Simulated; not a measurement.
Reaction (formal loss of a carbene): `CCNCF` → `[CH]F` + `CCN`

Calculated with an electronic-structure code (gas phase, PBE0-D4/def2-TZVP geometries, no zero-point term in ΔE). CCSD(T)/CBS is the MP2 limit (def2-TZVPP, def2-QZVPP) plus CCSD(T) − MP2 in def2-TZVPP, frozen cores. This one scheme is used for every species. DFT in def2-TZVPP. One conformer a species, not always the lowest.

```
             level  ΔE (kJ/mol)
           BLYP-D4        370.0
        r2SCANh-D4        404.4
           ωB97X-V        388.2
           ωB97M-V        378.8
            revPBE        363.3
RPA@PBE/def2-TZVPP        348.0
   CCSD/def2-TZVPP        370.7
CCSD(T)/def2-TZVPP        374.0
```

(1) What does CCSD(T)/CBS give? (Best estimate.)

Largest T1 diagnostic among the species: 0.018.

Answers

(1) Computed: +378.8 kJ/mol. The listed levels differ from it by -8.8, 25.6, 9.4, 0.0, -15.5, -30.8, -8.1, -4.8 kJ/mol.

In def2-TZVPP, CCSD(T) changes the Hartree–Fock value by +39.2 kJ/mol (the triples alone add +3.3 kJ/mol) and MP2 changes it by +67.0 kJ/mol. At CCSD(T), def2-SVP lies +4.8 kJ/mol from the extrapolated value and def2-TZVPP −4.7 kJ/mol. From BLYP to BHLYP (50 % exact exchange), in def2-TZVPP and without D4, ΔE moves by +23.8 kJ/mol.

CCSD(T)/CBS has its own doubt, a few kJ/mol and more with outer-core shells, so smaller differences from it don't rank the levels.

Wall times of runs on species here (3 to 13 atoms): BLYP-D4/def2-TZVPP single point (3 runs), 0.61 to 1.4 s each; wB97X-V/def2-TZVPP single point (3 runs), 1.5 to 8.5 s each; PBE0-D4/def2-TZVP relaxation (3 runs), 6 to 36 s each; PBE0-D4/def2-TZVP vibrational analysis (3 runs), 5.5 s to 2.1 min each. They ran on 2 to 4 threads of Arm Neoverse V1 (where recorded). Some hosts were shared, and the program was a development build.
